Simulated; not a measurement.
Reaction: C2H5Cl (SMILES CCCl) → C2H4Cl (SMILES C[CH]Cl, doublet) + H (doublet) (the C-H bond breaks)
Each species at its own B3LYP-D3(BJ)/def2-TZVP minimum.

Wanted: bond dissociation energy (enthalpy at 298 K, B3LYP-D3(BJ) rigid-rotor harmonic-oscillator terms), in kcal/mol. Open shells are spin-unrestricted; no spin-orbit coupling. CBS(X,Y): correlation extrapolated as X^-3, Hartree-Fock from the larger set. A bracket is a step between two methods taken in the basis named. The functionals are non-relativistic, so their misses hold any scalar relativity. Double hybrids freeze cores in their MP2 part. '+ core + X2C': CCSD(T) terms for core correlation (cc-pwCVTZ, 1s frozen past Ne) and scalar relativity (cc-pVTZ-DK). For partners of very few electrons the exact lower level stands in for a higher one.

CCSD(T)/CBS(cc-pV(T+d)Z,cc-pV(Q+d)Z) + [CCSDT(Q) - CCSD(T)]/cc-pV(D+d)Z + core + X2C gives 97.7 kcal/mol.

Task: What does PBE/def2-TZVPD give here, and how do the other levels compare?

Result: PBE gives 91.4 kcal/mol, 6.3 kcal/mol below it. Differences of the others: r2SCAN/def2-TZVPD -6.9; B3LYP/def2-TZVPD -3.8; B2PLYP/def2-TZVPD -3.3; CCSD(T)/CBS(cc-pV(T+d)Z,cc-pV(Q+d)Z) + core + X2C 0.1 kcal/mol. Nearer than PBE: B3LYP/def2-TZVPD, B2PLYP/def2-TZVPD, CCSD(T)/CBS(cc-pV(T+d)Z,cc-pV(Q+d)Z) + core + X2C.
